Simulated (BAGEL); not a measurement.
# UHF/STO-3G (density fitting with qzvpp-jkfit) run of SiH2SCl (SMILES S[SiH]Cl)

Aim: the energy change on altering one bond length of SiH2SCl at UHF/STO-3G (density fitting with qzvpp-jkfit), from 2 runs. 

The results are computed with BAGEL 1.2.2.

4 further runs of the same task are left out: 2 that didn't finish, 2 set aside as unsound or not needed. Runs told in other sessions of the task aren't counted.

## 1. The system as given

The species is SiH2SCl (5 atoms), meant as a doublet with charge 0. SMILES: `S[SiH]Cl`. The coordinates come from a PBE0-D4/def2-TZVP relaxation. This is one conformer, not always the lowest.

Bond lengths: S1–Si2 2.132 Å, Si2–Cl3 2.053 Å, S1–H4 1.346 Å, Si2–H5 1.494 Å. Angles: S1–Si2–Cl3 106.0°, S1–Si2–H5 111.3°, Cl3–Si2–H5 107.7°, Si2–S1–H4 92.6°.

## 2. A single-point energy at UHF/STO-3G (density fitting with qzvpp-jkfit)

Input file input.json:

```json
{ "bagel" : [

{
  "title" : "molecule",
  "basis" : "sto-3g",
  "df_basis" : "qzvpp-jkfit",
  "angstrom" : "true",
  "geometry" : [
    { "atom" : "S", "xyz" : [      -1.489500,       0.144700,      -0.110400 ] },
    { "atom" : "Si", "xyz" : [       0.633500,       0.085900,      -0.296400 ] },
    { "atom" : "Cl", "xyz" : [       1.324100,       1.826800,       0.545500 ] },
    { "atom" : "H", "xyz" : [      -1.633000,      -1.077000,      -0.655900 ] },
    { "atom" : "H", "xyz" : [       1.214800,      -1.053900,       0.475800 ] }
  ]
},

{
  "title" : "uhf",
  "nopen" : 1
},

{
  "title" : "print",
  "file" : "orbitals.molden",
  "orbitals" : "true"
}

]}
```

The run is started by

```console
$ BAGEL_NUM_THREADS=1 BAGEL input.json > input.out
```

The program printed:

```text
* using 1 threads per process

  ===============================================================
  ===============================================================

  *** Geometry ***

  { "atom" : "S", "xyz" : [     -2.814747,      0.273443,     -0.208626 ] },
  { "atom" : "Si", "xyz" : [      1.197142,      0.162327,     -0.560115 ] },
  { "atom" : "Cl", "xyz" : [      2.502186,      3.452152,      1.030846 ] },
  { "atom" : "H", "xyz" : [     -3.085923,     -2.035235,     -1.239471 ] },
  { "atom" : "H", "xyz" : [      2.295639,     -1.991582,      0.899132 ] },

  Number of auxiliary basis functions:      420

  Since a DF basis is specified, we compute 2- and 3-index integrals:
    o Being stored without compression. Storage requirement is 0.003 GB

  Number of basis functions:       29
  Number of electrons      :       49

    * METHOD: MOLECULE                             0.10

  *** Open-shell HF ***

  === Nuclear Repulsion ===
   182.3036213202

      * DIIS with orbital gradients will be used.

  === UHF iteration (sto-3g) ===
      0      -1134.48447083          0.02163694           0.03
      1      -1134.54264406          0.00483071           0.03
      2      -1134.54745879          0.00177681           0.03
      3      -1134.54831640          0.00086175           0.03
      4      -1134.54880025          0.00018294           0.03
      5      -1134.54886050          0.00005898           0.03
      6      -1134.54887275          0.00002225           0.03
      7      -1134.54887536          0.00000865           0.03
      8      -1134.54887563          0.00000245           0.03
      9      -1134.54887565          0.00000063           0.03
     10      -1134.54887565          0.00000022           0.03
     11      -1134.54887565          0.00000007           0.03
     12      -1134.54887565          0.00000003           0.03
     13      -1134.54887565          0.00000002           0.03
     14      -1134.54887565          0.00000001           0.03
     15      -1134.54887565          0.00000000           0.03
    * SCF iteration converged.

    * S^2 (UHF) is 0.7539

    * Permanent dipole moment:
           (    0.122798,     1.233589,     0.757162) a.u.

    * METHOD: UHF                                  0.53

    * METHOD: PRINT                                0.00

  ===============================================================
```

It took 0.77 s on 1 thread of Arm Neoverse V2, shared host.

## 3. The distorted shape at the same level

Input file input.json:

```json
{ "bagel" : [

{
  "title" : "molecule",
  "basis" : "sto-3g",
  "df_basis" : "qzvpp-jkfit",
  "angstrom" : true,
  "geometry" : [
    { "atom" : "S", "xyz" : [      -1.576693,       0.315667,      -0.226228 ] },
    { "atom" : "Si", "xyz" : [       0.546307,       0.256867,      -0.412228 ] },
    { "atom" : "Cl", "xyz" : [       1.236907,       1.997767,       0.429672 ] },
    { "atom" : "H", "xyz" : [      -1.720193,      -0.906033,      -0.771728 ] },
    { "atom" : "H", "xyz" : [       1.214800,      -1.053900,       0.475800 ] }
  ]
},

{ "title" : "uhf", "nopen" : 1 },

{ "title" : "print", "file" : "orbitals.molden", "orbitals" : true }

]}
```

The run is started by

```console
$ BAGEL_NUM_THREADS=1 BAGEL input.json > input.out
```

The program printed:

```text
* using 1 threads per process

  ===============================================================
  ===============================================================

  *** Geometry ***

  { "atom" : "S", "xyz" : [     -2.979518,      0.596524,     -0.427509 ] },
  { "atom" : "Si", "xyz" : [      1.032371,      0.485408,     -0.778998 ] },
  { "atom" : "Cl", "xyz" : [      2.337415,      3.775232,      0.811962 ] },
  { "atom" : "H", "xyz" : [     -3.250694,     -1.712154,     -1.458355 ] },
  { "atom" : "H", "xyz" : [      2.295639,     -1.991582,      0.899132 ] },

  Number of auxiliary basis functions:      420

  Since a DF basis is specified, we compute 2- and 3-index integrals:
    o Being stored without compression. Storage requirement is 0.003 GB

  Number of basis functions:       29
  Number of electrons      :       49

    * METHOD: MOLECULE                             0.10

  *** Open-shell HF ***

  === Nuclear Repulsion ===
   181.3263042091

      * DIIS with orbital gradients will be used.

  === UHF iteration (sto-3g) ===
      0      -1134.45020948          0.02272271           0.03
      1      -1134.51366126          0.00555856           0.03
      2      -1134.51959670          0.00195548           0.03
      3      -1134.52058797          0.00090650           0.03
      4      -1134.52111603          0.00019250           0.03
      5      -1134.52116886          0.00007174           0.03
      6      -1134.52118565          0.00002536           0.03
      7      -1134.52119057          0.00001834           0.03
      8      -1134.52119293          0.00001333           0.03
      9      -1134.52119440          0.00000798           0.03
     10      -1134.52119500          0.00000318           0.03
     11      -1134.52119507          0.00000088           0.03
     12      -1134.52119507          0.00000027           0.03
     13      -1134.52119507          0.00000014           0.03
     14      -1134.52119507          0.00000008           0.03
     15      -1134.52119507          0.00000002           0.03
     16      -1134.52119507          0.00000001           0.03
    * SCF iteration converged.

    * S^2 (UHF) is 0.7598

    * Permanent dipole moment:
           (    0.179595,     1.162061,     0.769413) a.u.

    * METHOD: UHF                                  0.56

    * METHOD: PRINT                                0.00

  ===============================================================
```

Run time: 0.81 s. Hardware: 1 thread of Arm Neoverse V2, shared host.

## 4. Outcome

Level: UHF/STO-3G (density fitting with qzvpp-jkfit).

```
                                                          quantity           value
                                         first shape: total energy  -1134.54888 Eh
                                        first shape: dipole moment          3.69 D
                                                 first shape: ⟨S²⟩           0.754
                                     distorted shape: total energy  -1134.52120 Eh
                                    distorted shape: dipole moment          3.57 D
                                             distorted shape: ⟨S²⟩           0.760
energy change with the Si2–H5 bond stretched from 1.494 to 1.719 Å        0.753 eV
```

In words: With the Si2–H5 bond stretched from 1.494 to 1.719 Å the energy rises by 0.75 eV (72.7 kJ/mol). The first shape isn't relaxed at this level, so the change isn't measured from a minimum. The minimal basis adds a large error of its own.
